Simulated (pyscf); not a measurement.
A first-order saddle from PySCF, ωB97X-D3(BJ)/def2-SVP:

```
C
H 1 1.0822
H 1 1.0824 2 125.06
H 3 1.5803 1 75.55 2 -30.31
H 4 1.0155 3 91.88 1 108.36
H 5 1.0152 4 99.34 3 -37.45
Zn 1 1.9391 2 117.55 6 149.50
N 7 1.8146 3 155.74 1 -179.28
H 8 1.0156 7 122.06 3 -114.17
H 8 1.0156 9 108.39 7 149.86
```
Charge 0, spin multiplicity 1.

Surface: singlet, charge 0. Lowest wavenumbers (cm⁻¹): 2193i, 53, 119, 121, 242.

**Question.** What reaction is this the transition state of?

**Answer.** `[CH3][Zn][NH2]` + `[H][H]` ⇌ `[CH3][Zn][NH2]` + `[H][H]`, a four-centre exchange read from left to right: C–H, H–H broken and C–H, H–H formed. At ωB97M-D3(BJ)/def2-TZVP it lies +4.95 eV from the left side and +4.95 eV from the right (each side as separated species at their lowest minima found). The same reactants have a lower exit, to H₃C–ZnH + NH₃ (barrier +1.08 eV at ωB97M-D3(BJ)/def2-TZVP, against +4.95 eV here). This is the saddle that the search found; another between the same sides may lie lower. Elements up to Kr have no core potential and no relativistic terms here.
